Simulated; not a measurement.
A made-up structure of C3H5N, singlet:

C1  (0.297, -0.992, 0.469)
C2  (0.075, 0.335, 0.822)
N3  (-0.786, 1.152, 0.221)
C4  (0.616, -1.278, -0.718)
H5  (-0.944, 2.094, 0.577)
H6  (-1.344, 0.841, -0.575)
H7  (0.609, 0.646, 1.716)
H8  (0.730, -2.323, -1.000)
H9  (0.790, -0.513, -1.485)
(Å)

It is relaxed with PBE-D4/def2-SVP and then PBE0-D4/def2-TZVP. Atoms count as bonded within 1.22 times the sum of their covalent radii (H–H: 0.88 Å). The end point is not checked to be a true minimum.

Problem. Does its bonding change? (Judge from chemistry; the calculation decides.)

Solution. By the calculation: No: no bond forms or breaks.

Where it ends: The first stage lowers the energy by 1.26 eV in 13 steps. It ends as C₃H₅N (C=C=CN):
C1  (0.424, -0.484, -0.096)
C2  (0.067, 0.523, 0.657)
N3  (-0.903, 1.485, 0.358)
C4  (0.819, -1.463, -0.857)
H5  (-1.437, 1.776, 1.164)
H6  (-1.514, 1.218, -0.399)
H7  (0.603, 0.695, 1.586)
H8  (0.412, -2.467, -0.756)
H9  (1.574, -1.320, -1.627)
(Å)

For scale, one of the runs: PBE0-D4/def2-TZVP relaxation, 154 basis functions, launched by `dft run in.yaml --threads 2 --pin off --events-out ev --progress --plain --max-ram 4352MiB`. The run took about 30 s on 2 CPU threads of an Arm Neoverse V1 (shared host).
